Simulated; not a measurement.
**AlO (doublet): inputs that go wrong at distance Al1–O2 = 2.565 Å**

2 inputs are run for AlO (doublet) as typed; the log has to tell whether the result can be used and what must change.

Computed with an electronic-structure code, Gaussian basis. Level: the settings change from run to run.

33 further runs of the same task are left out: 13 for a known fault of the program, 15 that didn't finish, 5 set aside as unsound or not needed.

## Step 1: What is computed

The geometry derives from a PBE0/def2-TZVP stationary point (not a proven minimum). One bond is set to the value named and the two fragments are kept rigid.

2 atoms, charge 0, spin multiplicity 2.

Atoms are counted from 1 here; the program's logs count them from 0.

No contacts short enough for the rule that draws bonds.

## Step 2: Input 1

The input, in.yaml:

```yaml
crystal:
  periodic: [false, false, false]
  atoms:
    - {symbol: Al, position_ang: [0.000000, 0.000000, 0.000000]}
    - {symbol: O, position_ang: [0.000000, 0.000000, 2.565000]}
basis:
  gaussian: {orbitals: "6-31++G**"}
correlation: {active_space: {window: {electrons: 3, orbitals: 3}}}
scf: {lower_state_search: off}
magnetization: {spin_polarized: true, initial_magnetization: 1}
```

Started as:

```console
dft run in.yaml --threads 1 --pin off --events-out ev --progress --plain --max-ram 2393MiB
```

Log:

```text
Error: invalid value for `correlation.active_space`: it starts from restricted Hartree–Fock orbitals; set hamiltonian.xc: hf without magnetization.spin_polarized
```

Wall time 0.03 s (1 thread of Arm Neoverse V1, shared host).

Diagnosis: The run was refused. An active space is asked on unrestricted orbitals. Fix: drop spin_polarized: true.

## Step 3: Input 2

The input, in.yaml:

```yaml
crystal:
  periodic: [false, false, false]
  atoms:
    - {symbol: Al, position_ang: [0.000000, 0.000000, 0.000000]}
    - {symbol: O, position_ang: [0.000000, 0.000000, 2.565000]}
basis:
  gaussian: {orbitals: STO-3G}
magnetization: {spin_polarized: false, initial_magnetization: 1}
correlation: {method: sc_nevpt2, electrons: outside_noble_gas, active_space: {window: {electrons: 3, orbitals: 3}, states: [{multiplicity: 2, weights: [1, 1]}], root: 2}}
```

Same command.

Log:

```text
Error: the active space averages no state 2, counted from zero
```

It took 0.03 s on 1 thread of Arm Neoverse V1, shared host.

**Diagnosis.** The run was refused. The root asked for lies beyond the states averaged. Cure: average more states or name a lower root.

## Step 4: Summary

```csv
input,level,ended,cause,time
1,"CASSCF(3,3)/6-31++G**",refused,an active space is asked on unrestricted orbitals,0.03 s
2,"NEVPT2(3,3)/STO-3G",refused,the root asked for lies beyond the states averaged,0.03 s
```

2 refused.
